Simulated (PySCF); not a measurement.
Gas-phase reaction: 3 C3H4 (propyne) + C3H6 (propylene) → 3 C4H6 (cyclic)

Energies from PySCF, thermal terms from the rigid-rotor harmonic-oscillator model, ideal gas at 1 bar. The comparison is the NASA 1993 polynomial table, which mixes measured and estimated data. † marks an energy on the PBE0/def2-TZVP geometry and frequencies; other levels use their own. All species are closed-shell singlets. The harmonic model lacks anharmonicity and excited electronic states, which grow with temperature; levels with a mode under 35 cm⁻¹ are left out. Internal rotation in C3H6 (propylene) is treated as a harmonic vibration of one conformer, which makes the entropy rough. The table's entry may be an old estimate for C4H6 (cyclic) (not checked at source).

```
level            ΔH°(298 K), kJ  minus table  ΔG°(600 K), kJ
---------------  --------------  -----------  --------------
table                    -103.1            -            36.8
BLYP/def2-TZVP†           -14.9         88.2           121.0
HF/def2-TZVP†             -24.8         78.3           111.1
PBE/def2-SVP             -183.8        -80.7           -47.3
PBE0/def2-TZVP           -158.2        -55.1           -22.3
LDA/def2-TZVP†           -230.2       -127.1           -94.3
```
